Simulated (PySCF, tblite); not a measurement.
# C₅H₅ClIN, a complex of two parts: infrared bands, NMR shifts, interaction energy and core binding energies, part 3 of 3

tblite 0.8.0 and PySCF 2.14.0. Atoms count from 0, parts from 1.

## 7. Interaction energy: BLYP/def2-SVP

The job: settings as JSON, then the geometry in Å.

```
{"job": {"kind": "inter", "xc": "BLYP", "basis": "def2-SVP"}, "charge": 0, "multiplicity": 1, "parts": [{"atoms": "0-1", "charge": 0, "multiplicity": 1}, {"atoms": "2-12", "charge": 0, "multiplicity": 1}]}
I      1.064067    -0.654873    -0.268158
Cl    -1.204436    -0.592666    -0.940965
C      6.242184    -0.801806     1.270095
C      5.741031     0.294860     0.585852
C      4.406551     0.285160     0.213245
N      3.603716    -0.726187     0.490053
C      4.072317    -1.775019     1.141618
C      5.392549    -1.860299     1.553157
H      7.276962    -0.832710     1.576409
H      6.369456     1.137567     0.345500
H      3.956553     1.106856    -0.324392
H      3.359964    -2.563968     1.334036
H      5.747428    -2.730388     2.082056
```

Level: BLYP/def2-SVP interaction energy, counterpoise and uncorrected, gas phase.

Standard output:

```text
part 1, own basis, geometry of the cluster
coarse grid: 14344 points
cycle   1  E = -755.0549303489  dE = -2.810e+01  |g| = 3.433e+00  |ddm| = 8.753e+00
cycle   2  E = -751.5498794535  dE =  3.505e+00  |g| = 4.483e+00  |ddm| = 1.599e+01
cycle   3  E = -757.4278786332  dE = -5.878e+00  |g| = 8.247e-01  |ddm| = 1.455e+01
cycle   4  E = -757.4057859256  dE =  2.209e-02  |g| = 8.671e-01  |ddm| = 2.214e+00
cycle   5  E = -757.6788265481  dE = -2.730e-01  |g| = 1.422e-01  |ddm| = 1.100e+00
cycle   6  E = -757.6844281661  dE = -5.602e-03  |g| = 7.001e-02  |ddm| = 1.948e-01
cycle   7  E = -757.6860479297  dE = -1.620e-03  |g| = 5.698e-03  |ddm| = 8.904e-02
cycle   8  E = -757.6860573684  dE = -9.439e-06  |g| = 2.254e-03  |ddm| = 1.176e-02
final grid: 25792 points
cycle   9  E = -757.6860352975  dE =  8.229e-06  |g| = 5.255e-03  |ddm| = 1.087e-02
cycle  10  E = -757.6859912313  dE =  4.407e-05  |g| = 1.217e-02  |ddm| = 2.417e-02
cycle  11  E = -757.6860455741  dE = -5.434e-05  |g| = 2.188e-04  |ddm| = 1.667e-02
cycle  12  E = -757.6860455859  dE = -1.180e-08  |g| = 2.751e-05  |ddm| = 3.503e-04
cycle  13  E = -757.6860455862  dE = -2.613e-10  |g| = 3.617e-06  |ddm| = 3.527e-05
converged SCF energy = -757.6860455862

part 2, own basis, geometry of the cluster
coarse grid: 9592 points
cycle   1  E = -247.8869469899  dE =  8.110e-01  |g| = 4.255e-01  |ddm| = 4.020e+00
cycle   2  E = -247.8352936562  dE =  5.165e-02  |g| = 6.294e-01  |ddm| = 1.487e+00
cycle   3  E = -247.9368939109  dE = -1.016e-01  |g| = 1.358e-01  |ddm| = 9.169e-01
cycle   4  E = -247.9404522938  dE = -3.558e-03  |g| = 5.333e-02  |ddm| = 1.537e-01
cycle   5  E = -247.9410471779  dE = -5.949e-04  |g| = 2.090e-02  |ddm| = 8.044e-02
cycle   6  E = -247.9411690324  dE = -1.219e-04  |g| = 6.620e-03  |ddm| = 3.054e-02
cycle   7  E = -247.9411810183  dE = -1.199e-05  |g| = 3.561e-04  |ddm| = 6.949e-03
cycle   8  E = -247.9411810285  dE = -1.026e-08  |g| = 3.076e-04  |ddm| = 6.194e-04
final grid: 93896 points
cycle   9  E = -247.9957122475  dE = -3.483e-05  |g| = 6.984e-03  |ddm| = 2.883e-02
cycle  10  E = -247.9956997164  dE =  1.253e-05  |g| = 9.913e-03  |ddm| = 2.080e-02
cycle  11  E = -247.9957251169  dE = -2.540e-05  |g| = 1.916e-03  |ddm| = 1.257e-02
cycle  12  E = -247.9957259611  dE = -8.442e-07  |g| = 3.299e-04  |ddm| = 1.973e-03
cycle  13  E = -247.9957259787  dE = -1.755e-08  |g| = 2.045e-04  |ddm| = 5.965e-04
cycle  14  E = -247.9957259911  dE = -1.239e-08  |g| = 2.390e-05  |ddm| = 2.426e-04
cycle  15  E = -247.9957259912  dE = -9.391e-11  |g| = 1.430e-05  |ddm| = 3.780e-05
converged SCF energy = -247.9957259912

part 1, own basis, relaxed alone
coarse grid: 14344 points
cycle   1  E = -755.2930107257  dE = -2.831e+01  |g| = 3.453e+00  |ddm| = 8.632e+00
cycle   2  E = -752.2174259352  dE =  3.076e+00  |g| = 4.290e+00  |ddm| = 1.413e+01
cycle   3  E = -757.4419886430  dE = -5.225e+00  |g| = 8.073e-01  |ddm| = 1.255e+01
cycle   4  E = -757.4529777445  dE = -1.099e-02  |g| = 8.028e-01  |ddm| = 2.107e+00
cycle   5  E = -757.6794633234  dE = -2.265e-01  |g| = 1.144e-01  |ddm| = 1.100e+00
cycle   6  E = -757.6825240182  dE = -3.061e-03  |g| = 5.560e-02  |ddm| = 1.744e-01
cycle   7  E = -757.6835022914  dE = -9.783e-04  |g| = 4.835e-03  |ddm| = 6.744e-02
cycle   8  E = -757.6835132064  dE = -1.091e-05  |g| = 5.808e-04  |ddm| = 8.711e-03
cycle   9  E = -757.6835133091  dE = -1.027e-07  |g| = 1.293e-04  |ddm| = 1.077e-03
final grid: 25792 points
cycle  10  E = -757.6834663476  dE =  1.383e-08  |g| = 2.581e-04  |ddm| = 5.288e-04
cycle  11  E = -757.6834662741  dE =  7.346e-08  |g| = 5.267e-04  |ddm| = 1.045e-03
cycle  12  E = -757.6834663689  dE = -9.480e-08  |g| = 2.511e-05  |ddm| = 7.317e-04
cycle  13  E = -757.6834663692  dE = -2.553e-10  |g| = 2.710e-06  |ddm| = 3.881e-05
converged SCF energy = -757.6834663692

part 2, own basis, relaxed alone
coarse grid: 9592 points
cycle   1  E = -247.8883157759  dE =  8.041e-01  |g| = 4.223e-01  |ddm| = 4.015e+00
cycle   2  E = -247.8394352134  dE =  4.888e-02  |g| = 6.180e-01  |ddm| = 1.445e+00
cycle   3  E = -247.9379154889  dE = -9.848e-02  |g| = 1.305e-01  |ddm| = 8.799e-01
cycle   4  E = -247.9411426083  dE = -3.227e-03  |g| = 5.286e-02  |ddm| = 1.466e-01
cycle   5  E = -247.9417231401  dE = -5.805e-04  |g| = 2.027e-02  |ddm| = 7.760e-02
cycle   6  E = -247.9418364052  dE = -1.133e-04  |g| = 6.770e-03  |ddm| = 3.000e-02
cycle   7  E = -247.9418490604  dE = -1.266e-05  |g| = 3.508e-04  |ddm| = 7.074e-03
cycle   8  E = -247.9418490704  dE = -1.003e-08  |g| = 3.022e-04  |ddm| = 6.008e-04
final grid: 93896 points
cycle   9  E = -247.9963345985  dE = -3.751e-05  |g| = 7.169e-03  |ddm| = 3.566e-02
cycle  10  E = -247.9963209919  dE =  1.361e-05  |g| = 1.022e-02  |ddm| = 2.108e-02
cycle  11  E = -247.9963482997  dE = -2.731e-05  |g| = 1.734e-03  |ddm| = 1.259e-02
cycle  12  E = -247.9963490136  dE = -7.139e-07  |g| = 2.755e-04  |ddm| = 1.744e-03
cycle  13  E = -247.9963490233  dE = -9.662e-09  |g| = 1.935e-04  |ddm| = 5.053e-04
cycle  14  E = -247.9963490344  dE = -1.107e-08  |g| = 2.683e-05  |ddm| = 2.372e-04
cycle  15  E = -247.9963490344  dE = -9.658e-11  |g| = 1.982e-05  |ddm| = 4.747e-05
converged SCF energy = -247.9963490344

cluster
final grid: 119688 points
cycle   1  E = -1005.6887747747  dE = -1.492e-02  |g| = 2.146e-01  |ddm| = 1.234e+00
cycle   2  E = -1005.5942835927  dE =  9.449e-02  |g| = 6.027e-01  |ddm| = 1.173e+00
cycle   3  E = -1005.7041247308  dE = -1.098e-01  |g| = 7.168e-02  |ddm| = 7.796e-01
cycle   4  E = -1005.7055224628  dE = -1.398e-03  |g| = 4.287e-02  |ddm| = 1.536e-01
cycle   5  E = -1005.7059794867  dE = -4.570e-04  |g| = 1.340e-02  |ddm| = 4.924e-02
cycle   6  E = -1005.7060311603  dE = -5.167e-05  |g| = 2.083e-03  |ddm| = 1.848e-02
cycle   7  E = -1005.7060325788  dE = -1.419e-06  |g| = 4.829e-04  |ddm| = 3.835e-03
cycle   8  E = -1005.7060326249  dE = -4.612e-08  |g| = 1.711e-04  |ddm| = 6.693e-04
cycle   9  E = -1005.7060326323  dE = -7.382e-09  |g| = 4.805e-05  |ddm| = 2.113e-04
cycle  10  E = -1005.7060326329  dE = -5.844e-10  |g| = 1.561e-05  |ddm| = 6.803e-05
converged SCF energy = -1005.7060326329

part 1 in the basis of the cluster
final grid: 119688 points
cycle   1  E = -757.6869139172  dE = -8.702e-04  |g| = 3.094e-03  |ddm| = 2.964e-01
cycle   2  E = -757.6869082697  dE =  5.648e-06  |g| = 5.020e-03  |ddm| = 1.341e-02
cycle   3  E = -757.6869175088  dE = -9.239e-06  |g| = 1.296e-03  |ddm| = 8.254e-03
cycle   4  E = -757.6869180176  dE = -5.088e-07  |g| = 2.503e-04  |ddm| = 2.226e-03
cycle   5  E = -757.6869180352  dE = -1.765e-08  |g| = 7.811e-05  |ddm| = 3.713e-04
cycle   6  E = -757.6869180370  dE = -1.753e-09  |g| = 4.432e-06  |ddm| = 8.371e-05
cycle   7  E = -757.6869180370  dE = -8.527e-12  |g| = 9.471e-07  |ddm| = 9.951e-06
converged SCF energy = -757.6869180370

part 2 in the basis of the cluster
final grid: 119688 points
cycle   1  E = -247.9989574695  dE = -3.232e-03  |g| = 1.805e-02  |ddm| = 3.540e-01
cycle   2  E = -247.9986298888  dE =  3.276e-04  |g| = 4.118e-02  |ddm| = 5.751e-02
cycle   3  E = -247.9990262543  dE = -3.964e-04  |g| = 5.905e-03  |ddm| = 4.328e-02
cycle   4  E = -247.9990364411  dE = -1.019e-05  |g| = 1.404e-03  |ddm| = 8.253e-03
cycle   5  E = -247.9990368146  dE = -3.735e-07  |g| = 7.158e-04  |ddm| = 1.794e-03
cycle   6  E = -247.9990369465  dE = -1.319e-07  |g| = 1.252e-04  |ddm| = 8.525e-04
cycle   7  E = -247.9990369521  dE = -5.670e-09  |g| = 2.325e-05  |ddm| = 2.428e-04
cycle   8  E = -247.9990369522  dE = -9.334e-11  |g| = 1.331e-05  |ddm| = 3.057e-05
converged SCF energy = -247.9990369522

Interaction energy (kcal/mol)
  counterpoise      -12.599
  uncorrected       -15.226
  dispersion part     0.000
  deformation        -1.228
  binding           -13.826

Decomposition of the uncorrected value (kcal/mol)
  electrostatic     -19.516
  Pauli              24.480
  orbital           -20.189
  dispersion          0.000

Charge of each part in the cluster: -0.133 0.133
```

It took 41 s on 1 thread of Arm Neoverse V1, shared host; peak memory 0.53 GiB.

In short: -12.60 kcal/mol with counterpoise, basis-set superposition error 2.63.

## 8. Interaction energy: minimum 2 of the search, PBE0-D3(BJ)/def2-SVPD

The job: settings as JSON, then the geometry in Å.

```
{"job": {"kind": "inter", "xc": "PBE0", "basis": "def2-SVPD", "disp": "d3bj"}, "charge": 0, "multiplicity": 1, "parts": [{"atoms": "0-1", "charge": 0, "multiplicity": 1}, {"atoms": "2-12", "charge": 0, "multiplicity": 1}]}
I      1.029448     0.051184    -0.028243
Cl    -1.304756    -0.151117     0.092135
C     -6.386524     0.025684    -0.325285
C     -5.792627     0.508348     0.830630
C     -4.432320     0.309865     1.003519
N     -3.686694    -0.321997     0.113297
C     -4.250463    -0.785520    -0.989049
C     -5.601771    -0.637758    -1.255679
H     -7.442751     0.168668    -0.500775
H     -6.368577     1.029792     1.578869
H     -3.915325     0.669152     1.883855
H     -3.589341    -1.290703    -1.681339
H     -6.024732    -1.027757    -2.167965
```

With the program's defaults for keys left out, this is: PBE0-D3(BJ)/def2-SVPD interaction energy, counterpoise and uncorrected, gas phase.

Standard output:

```text
part 1, own basis, geometry of the cluster
coarse grid: 14344 points
cycle   1  E = -755.5699838168  dE = -2.926e+01  |g| = 3.147e+00  |ddm| = 8.734e+00
cycle   2  E = -751.1177598789  dE =  4.452e+00  |g| = 3.532e+00  |ddm| = 9.146e+00
cycle   3  E = -756.7402498314  dE = -5.622e+00  |g| = 1.412e+00  |ddm| = 6.681e+00
cycle   4  E = -757.5217358730  dE = -7.815e-01  |g| = 5.475e-01  |ddm| = 2.384e+00
cycle   5  E = -757.6011353108  dE = -7.940e-02  |g| = 2.049e-01  |ddm| = 8.437e-01
cycle   6  E = -757.6119386370  dE = -1.080e-02  |g| = 7.518e-02  |ddm| = 2.670e-01
cycle   7  E = -757.6141005817  dE = -2.162e-03  |g| = 1.627e-02  |ddm| = 1.245e-01
cycle   8  E = -757.6141769863  dE = -7.640e-05  |g| = 2.604e-03  |ddm| = 2.272e-02
cycle   9  E = -757.6141790314  dE = -2.045e-06  |g| = 6.795e-04  |ddm| = 3.735e-03
final grid: 25792 points
cycle  10  E = -757.6141768446  dE =  1.370e-07  |g| = 9.376e-04  |ddm| = 2.111e-03
cycle  11  E = -757.6141764122  dE =  4.324e-07  |g| = 1.469e-03  |ddm| = 3.114e-03
cycle  12  E = -757.6141771830  dE = -7.708e-07  |g| = 6.054e-05  |ddm| = 1.876e-03
cycle  13  E = -757.6141771841  dE = -1.180e-09  |g| = 7.295e-06  |ddm| = 8.632e-05
cycle  14  E = -757.6141771842  dE = -1.819e-11  |g| = 8.969e-07  |ddm| = 8.665e-06
converged SCF energy = -757.6141771842

part 2, own basis, geometry of the cluster
coarse grid: 9592 points
cycle   1  E = -247.7632566786  dE =  1.017e+00  |g| = 2.881e-01  |ddm| = 8.559e+00
cycle   2  E = -247.7594997644  dE =  3.757e-03  |g| = 3.394e-01  |ddm| = 3.930e+00
cycle   3  E = -247.7864642159  dE = -2.696e-02  |g| = 6.614e-02  |ddm| = 2.362e+00
cycle   4  E = -247.7871382612  dE = -6.740e-04  |g| = 3.403e-02  |ddm| = 3.712e-01
cycle   5  E = -247.7874154223  dE = -2.772e-04  |g| = 8.452e-03  |ddm| = 2.395e-01
cycle   6  E = -247.7874337656  dE = -1.834e-05  |g| = 3.130e-03  |ddm| = 4.135e-02
cycle   7  E = -247.7874362976  dE = -2.532e-06  |g| = 2.487e-04  |ddm| = 1.121e-02
final grid: 93896 points
cycle   8  E = -247.8206062995  dE = -2.290e-05  |g| = 5.825e-03  |ddm| = 1.294e-01
cycle   9  E = -247.8206046246  dE =  1.675e-06  |g| = 6.560e-03  |ddm| = 5.482e-02
cycle  10  E = -247.8206154501  dE = -1.083e-05  |g| = 1.046e-03  |ddm| = 2.746e-02
cycle  11  E = -247.8206156890  dE = -2.389e-07  |g| = 3.090e-04  |ddm| = 6.747e-03
cycle  12  E = -247.8206157111  dE = -2.209e-08  |g| = 6.728e-05  |ddm| = 2.106e-03
cycle  13  E = -247.8206157119  dE = -8.845e-10  |g| = 2.917e-05  |ddm| = 2.059e-04
converged SCF energy = -247.8206157119

part 1, own basis, relaxed alone: E = -757.6134885835 (as before)

part 2, own basis, relaxed alone: E = -247.8207253841 (as before)

cluster
final grid: 119688 points
cycle   1  E = -1005.4320774902  dE = -2.182e-02  |g| = 1.728e-01  |ddm| = 5.168e+00
cycle   2  E = -1005.4046604778  dE =  2.742e-02  |g| = 3.589e-01  |ddm| = 1.265e+00
cycle   3  E = -1005.4406313714  dE = -3.597e-02  |g| = 3.307e-02  |ddm| = 7.870e-01
cycle   4  E = -1005.4409292323  dE = -2.979e-04  |g| = 7.671e-03  |ddm| = 9.458e-02
cycle   5  E = -1005.4409433056  dE = -1.407e-05  |g| = 3.402e-03  |ddm| = 2.360e-02
cycle   6  E = -1005.4409465662  dE = -3.261e-06  |g| = 7.375e-04  |ddm| = 8.525e-03
cycle   7  E = -1005.4409467401  dE = -1.738e-07  |g| = 1.415e-04  |ddm| = 3.047e-03
cycle   8  E = -1005.4409467449  dE = -4.832e-09  |g| = 5.599e-05  |ddm| = 5.775e-04
cycle   9  E = -1005.4409467457  dE = -7.826e-10  |g| = 2.259e-05  |ddm| = 1.677e-04
converged SCF energy = -1005.4409467457

part 1 in the basis of the cluster
final grid: 119688 points
cycle   1  E = -757.6164309167  dE = -2.255e-03  |g| = 5.340e-03  |ddm| = 2.157e+00
cycle   2  E = -757.6164363292  dE = -5.413e-06  |g| = 3.861e-03  |ddm| = 7.839e-02
cycle   3  E = -757.6164406971  dE = -4.368e-06  |g| = 8.640e-04  |ddm| = 1.516e-02
cycle   4  E = -757.6164408712  dE = -1.741e-07  |g| = 4.054e-04  |ddm| = 2.217e-03
cycle   5  E = -757.6164409206  dE = -4.943e-08  |g| = 7.443e-05  |ddm| = 8.927e-04
cycle   6  E = -757.6164409225  dE = -1.886e-09  |g| = 8.599e-06  |ddm| = 1.571e-04
cycle   7  E = -757.6164409225  dE = -2.842e-11  |g| = 6.420e-07  |ddm| = 2.402e-05
converged SCF energy = -757.6164409225

part 2 in the basis of the cluster
final grid: 119688 points
cycle   1  E = -247.8217989963  dE = -1.183e-03  |g| = 3.458e-03  |ddm| = 3.687e+00
cycle   2  E = -247.8218031813  dE = -4.185e-06  |g| = 2.676e-03  |ddm| = 1.449e-01
cycle   3  E = -247.8218042199  dE = -1.039e-06  |g| = 1.686e-03  |ddm| = 1.331e-02
cycle   4  E = -247.8218048734  dE = -6.535e-07  |g| = 3.750e-04  |ddm| = 6.560e-03
cycle   5  E = -247.8218049076  dE = -3.416e-08  |g| = 9.992e-05  |ddm| = 1.721e-03
cycle   6  E = -247.8218049104  dE = -2.763e-09  |g| = 2.329e-05  |ddm| = 3.215e-04
cycle   7  E = -247.8218049105  dE = -1.334e-10  |g| = 4.925e-06  |ddm| = 6.541e-05
converged SCF energy = -247.8218049105

Interaction energy (kcal/mol)
  counterpoise       -3.333
  uncorrected        -5.501
  dispersion part    -1.639
  deformation        -0.363
  binding            -3.697

Decomposition of the uncorrected value (kcal/mol)
  electrostatic     -19.578
  Pauli              34.970
  orbital           -19.255
  dispersion         -1.639

Charge of each part in the cluster: -0.120 0.120
```

Run time: 50 s. Hardware: 1 thread of Arm Neoverse V1, shared host; peak memory 0.64 GiB.

Counterpoise interaction energy: -3.33 kcal/mol.

## 9. Side by side

Energies in kcal/mol, with wall time:

| run | counterpoise | BSSE | electrostatic | Pauli | orbital | dispersion | time |
| --- | --- | --- | --- | --- | --- | --- | --- |
| PBE0-D3(BJ)/def2-SVPD | -17.93 | 1.66 | -25.69 | 28.78 | -20.74 | -1.95 | 58 s |
| BLYP/def2-SVP | -12.60 | 2.63 | -19.52 | 24.48 | -20.19 | – | 41 s |
| minimum 2 of the search, PBE0-D3(BJ)/def2-SVPD | -3.33 | 2.17 | -19.58 | 34.97 | -19.25 | -1.64 | 50 s |

## 10. Results

This closing draws on all 3 parts.

| quantity | value |
| --- | --- |
| binding energy (GFN2-xTB) | -10.14 kcal/mol |
| strongest single infrared mode (GFN2-xTB) | 315 cm⁻¹ |
| 13C shifts against TMS (PBE0/def2-SVP+pcSseg-1, means over atoms taken as alike) | 153.7, 144.9, 130.8 ppm |
| 1H shifts against TMS (PBE0/def2-SVP+pcSseg-1, means over atoms taken as alike) | 8.70, 8.10, 7.60 ppm |
| 35Cl shifts against HCl (PBE0/def2-SVP+pcSseg-1) | -164 ppm |
| 15N shifts against NH3 (PBE0/def2-SVP+pcSseg-1) | 323.8 ppm |
| largest proton shift on binding | H10, -0.30 ppm |
| interaction energy, counterpoise (PBE0-D3(BJ)/def2-SVPD) | -17.93 kcal/mol |
| superposition error | 1.66 kcal/mol |
| binding energy (with deformation) | -18.11 kcal/mol |
| ΔG of binding, 298 K, 1 atm (xTB thermal terms) | -7.2 kcal/mol |
| Cl2p binding energies, SCAN/pcX-2 | Cl1 204.92 eV |
| C1s binding energies, SCAN/pcX-2 (standing for 2 of 5 atoms) | C4 291.92 eV |
| N1s binding energies, SCAN/pcX-2 | N5 405.57 eV |
| range of the interaction energy over the runs of this table | -17.93 to -3.33 kcal/mol |

What this shows: At its xTB geometry the search ends with the contact I0···N5 (halogen bond, 2.65 Å); 4 starts can't prove it the lowest minimum. No mode is imaginary at GFN2-xTB; the softest lies at 31 cm⁻¹. At PBE0/def2-SVP+pcSseg-1: Shielding is most anisotropic at N5 (span 540 ppm, paramagnetic term -385 ppm). NICS(1)zz of -28 ppm above the planar ring from C2 marks a diatropic (aromatic) ring current. On binding (GIAO PBE0/pcSseg-1 I:def2-SVP NMR shielding, core potentials from Rb on, gas phase), H10 moves most among the protons, 0.30 ppm upfield. With harmonic xTB thermal terms the free energy of binding in the gas phase is about -7.2 kcal/mol; soft modes make that rough. The geometry is that of tight binding, not a minimum at this level, so the binding values are rough. A part with a negative deformation was relaxed at another level. The interaction energy runs from -17.93 (PBE0-D3(BJ)/def2-SVPD) to -3.33 kcal/mol (minimum 2 of the search, PBE0-D3(BJ)/def2-SVPD). Some runs hold a dispersion term and some don't. Outside the core-level steps, atoms from Rb on carry core potentials, lighter ones are non-relativistic, and spin-orbit coupling is left out. Spin-orbit coupling is left out, which matters for shieldings and couplings at and beside the heavy atoms.
